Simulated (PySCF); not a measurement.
Bonds broken one at a time in the series silaethenyl-X. Isolated molecules, 0 K electronic values unless said otherwise. One relaxed conformer stands for each flexible species; it need not be the lowest. Strings in code marks are SMILES.

Method: ωB97X-D3(BJ)/def2-TZVP // PBE0-D3(BJ)/def2-TZVP in PySCF. 

```json
[
 {"species": "whole molecule (`C=[SiH2]`)", "dipole moment (D)": "0.92"},
 {"species": "radical fragment (`C=[SiH][CH]C` (C–Si–C–C torsion 0°))", "dipole moment (D)": "–"},
 {"species": "whole molecule (`C=[SiH]F`)", "dipole moment (D)": "(withheld)"},
 {"species": "whole molecule (`C=[SiH]N` (C–Si–N–H torsion 0°))", "dipole moment (D)": "–"},
 {"species": "whole molecule (`C=[SiH]N(C)C` (C–Si–N–C torsion 0°))", "dipole moment (D)": "–"},
 {"species": "radical fragment (`[C]#N`)", "dipole moment (D)": "1.51"},
 {"species": "whole molecule (`C=[SiH]C(C)=O` (C–Si–C–O torsion 0°))", "dipole moment (D)": "–"},
 {"species": "whole molecule (`C=[SiH][SiH3]`)", "dipole moment (D)": "0.89"},
 {"species": "radical fragment (`[SH]`)", "dipole moment (D)": "0.91"},
 {"species": "radical fragment (`C[S]`)", "dipole moment (D)": "1.73"},
 {"species": "whole molecule (`C(#C)[SiH]=C`)", "dipole moment (D)": "(withheld)"},
 {"species": "radical fragment (`[C]#C`)", "dipole moment (D)": "0.80"}
]
```

Complete the blanks.


- whole molecule (`C=[SiH]F`), dipole moment (D): 1.14
- whole molecule (`C(#C)[SiH]=C`), dipole moment (D): 1.49
